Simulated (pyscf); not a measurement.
`[BH2][NH]` [doublet] + `[H][H]` → `[BH2][NH2]` + `[H]` [doublet], a hydrogen abstraction (doublet surface; H–H broken, H–N formed). Single points on ωB97X-D3(BJ)/def2-SVP structures (PySCF, gas phase). Energies in kcal/mol from the separated reactants.

AM1 to PM7: differences of heats of formation from MOPAC, which are fitted to 298 K values and so differ in kind from electronic energies by zero-point and thermal terms. Open shells are spin-unrestricted. 

**Question.** Quick PM3 single points give ΔE‡ = 27.0 kcal/mol and ΔE = +29.8 kcal/mol. What does ωB97M-D3(BJ)/def2-TZVP give, and how far is the quick result from it?

**Answer.** ωB97M-D3(BJ)/def2-TZVP gives ΔE‡ = 8.2 kcal/mol and ΔE = -12.6 kcal/mol. PM3 lies 18.8 kcal/mol over it in the barrier and 42.4 kcal/mol over it in the reaction energy, so on this step it does not hold to within 3.0 kcal/mol. At PM3 this geometry lies under one side, so its ΔE‡ may be no barrier of that level. ωB97M-D3(BJ)/def2-TZVP has limits of its own. [H₂B–NH]• lies 8.3 kcal/mol over its isomer [HB–NH₂]• (electronic energy, ωB97M-D3(BJ)/def2-TZVP). This is the saddle that the search found; another between the same sides may lie lower. The angle at the transferred H is 177°.
